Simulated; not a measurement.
The input, for the program:

```yaml
crystal:
  periodic: [false, false, false]
  atoms:
    - {symbol: B, position_ang: [0.064568, 0.023749, 0.797341]}
    - {symbol: C, position_ang: [-0.100306, 0.032123, -0.553665]}
    - {symbol: Si, position_ang: [-0.023685, -0.000301, -2.237145]}
    - {symbol: H, position_ang: [0.059423, -0.055571, 1.993469]}
basis:
  gaussian: {orbitals: STO-3G, fitting: {mean_field: def2-universal-jkfit}}
magnetization: {spin_polarized: false}
hamiltonian: {xc: {name: B3LYP}, pseudopotentials: {relativity: none}}
correlation: {method: ccsd, electrons: outside_noble_gas}
accuracy: high
```

```sh
$ dft run in.yaml --threads 1 --pin off --events-out ev --progress --plain --max-ram 2393MiB
```

The program prints:

```
296 factors; integrals over basis functions are off by at most 7.5e-3 eV
mean field evaluation 1: about -9486.9685 eV, gradient 3.1e1 eV
mean field evaluation 2: about -9486.9684 eV, gradient 3.1e1 eV
mean field evaluation 4: about -9487.8174 eV, gradient 2.8e1 eV
mean field evaluation 8: about -9490.5566 eV, gradient 9.3e-2 eV
mean field evaluation 16: about -9490.5566 eV, gradient 3.4e-7 eV
mean field -9490.55662313 eV, -348.7715229697 hartree, gradient 2.7e-8 eV, S^2 0.000000; 0 other end points of the search recorded, 0 dependent functions left out
7 core orbitals not correlated: weight in the atoms' cores, before any rotation towards them, 0.999 or more for the frozen orbitals, at most 0.000 for the correlated occupied ones
reference -9463.71169208 eV, -347.7849899496 hartree; 6, 6 occupied and 7, 7 virtual orbitals, 296 factors
second order -5.07945444 eV of doubles, -0.13498651 eV of singles
cycle   1  -4.68292804 eV  change    5.1e-1 eV  update   1.4e-1
cycle   2  -4.99168544 eV  change   -3.1e-1 eV  update   6.0e-2
cycle   3  -5.08573502 eV  change   -9.4e-2 eV  update   1.4e-2
cycle   4  -5.10903528 eV  change   -2.3e-2 eV  update   7.4e-3
cycle   5  -5.11333216 eV  change   -4.3e-3 eV  update   2.2e-3
cycle   6  -5.11319677 eV  change    1.4e-4 eV  update   4.7e-4
cycle   7  -5.11306001 eV  change    1.4e-4 eV  update   1.7e-4
cycle   8  -5.11315083 eV  change   -9.1e-5 eV  update   7.3e-5
cycle   9  -5.11317129 eV  change   -2.0e-5 eV  update   3.4e-5
cycle  10  -5.11314228 eV  change    2.9e-5 eV  update   1.7e-5
cycle  11  -5.11315277 eV  change   -1.0e-5 eV  update   6.4e-6
cycle  12  -5.11315027 eV  change    2.5e-6 eV  update   2.9e-6
cycle  13  -5.11315010 eV  change    1.7e-7 eV  update   1.5e-6
cycle  14  -5.11315034 eV  change   -2.4e-7 eV  update   6.3e-7
cycle  15  -5.11314969 eV  change    6.5e-7 eV  update   2.1e-7
cycle  16  -5.11314957 eV  change    1.2e-7 eV  update   7.0e-8
cycle  17  -5.11314953 eV  change    3.9e-8 eV  update   4.9e-8
cycle  18  -5.11314888 eV  change    6.5e-7 eV  update   1.7e-7
cycle  19  -5.11314899 eV  change   -1.2e-7 eV  update   7.9e-8
cycle  20  -5.11314896 eV  change    3.5e-8 eV  update   3.1e-8
cycle  21  -5.11314896 eV  change   4.8e-10 eV  update   1.3e-8
cycle  22  -5.11314896 eV  change   -3.8e-9 eV  update   6.6e-9
cycle  23  -5.11314896 eV  change   9.4e-10 eV  update   3.6e-9
cycle  24  -5.11314896 eV  change  -2.3e-10 eV  update   1.6e-9
cycle  25  -5.11314896 eV  change   1.7e-10 eV  update  4.7e-10
Total energy: -9468.82484104 eV, -347.9728947082 hartree
```

Ran on 1 thread of Intel Xeon 6975P-C, shared host: 0.72 s wall, 0.11 GiB peak host memory.
